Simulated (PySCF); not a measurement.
**One molecule, a ladder of functionals, a line**

Molecule: `InChI=1S/C4H5F/c5-4-2-1-3-4/h1-2,4H,3H2/t4-/m0/s1`.

Cartesian coordinates in Å; atom numbers follow the order of the lines, from 1:
```xyz
10

F    -1.847    0.801    0.504
C    -0.851    0.366   -0.328
C     0.520    0.950   -0.120
C     1.076   -0.254    0.081
C    -0.229   -1.012    0.025
H    -1.225    0.432   -1.366
H     0.905    1.970   -0.182
H     2.110   -0.591    0.199
H    -0.326   -1.812   -0.727
H    -0.593   -1.381    0.997
```

GIAO shieldings (ppm, equivalent atoms averaged) in PySCF on the PBE0-D3(BJ)/def2-SVP geometry, basis pcSseg-2, gas phase, non-relativistic:

| functional | exact exchange (%) | σ(F1) | σ(C3) | σ(C2) | σ(C5) |
| --- | --- | --- | --- | --- | --- |
| BLYP | 0 | 344.3 | 25.1 | 79.6 | 129.1 |
| BP86 | 0 | 348.7 | 29.3 | 85.3 | 134.0 |
| PBE | 0 | 346.3 | 29.0 | 85.3 | 134.1 |
| B3LYP | 20 | 358.7 | 27.9 | 86.8 | 135.0 |
| mPW1PW91 | 25 | 364.3 | 32.0 | 93.0 | 140.2 |
| BHandHLYP | 50 | 375.2 | 32.6 | 96.1 | 142.3 |
| HF | 100 | 397.6 | 42.8 | 110.5 | 153.3 |

(1) Fit each shielding as a line in the percentage of exact exchange.

(2) What does the line predict for PBE0 (25 %), and what does the run give?

## Answers

(1) σ(F1) = 347.8 + 0.52 x (rms 2.2 ppm); σ(C3) = 27.2 + 0.15 x (rms 1.8 ppm); σ(C2) = 83.4 + 0.27 x (rms 2.2 ppm); σ(C5) = 132.5 + 0.21 x (rms 1.9 ppm). The functionals also differ in their semilocal parts, which the line can't hold; Hartree–Fock has no correlation at all.

(2) σ(F1): 360.8 predicted, 363.4 computed; σ(C3): 30.9 predicted, 32.6 computed; σ(C2): 90.2 predicted, 93.7 computed; σ(C5): 137.8 predicted, 140.9 computed ppm.

Wall times with 10 atoms in the input: HF/pcSseg-2 NMR shielding, 12 s; BHandHLYP/pcSseg-2 NMR shielding, 20 s; PBE0/pcSseg-2 NMR shielding, 21 s; mPW1PW91/pcSseg-2 NMR shielding, 21 s; B3LYP/pcSseg-2 NMR shielding, 22 s; BLYP/pcSseg-2 NMR shielding, 35 s; PBE/pcSseg-2 NMR shielding, 35 s. They ran on one thread (processor not recorded). Each time covers all that its run computed.
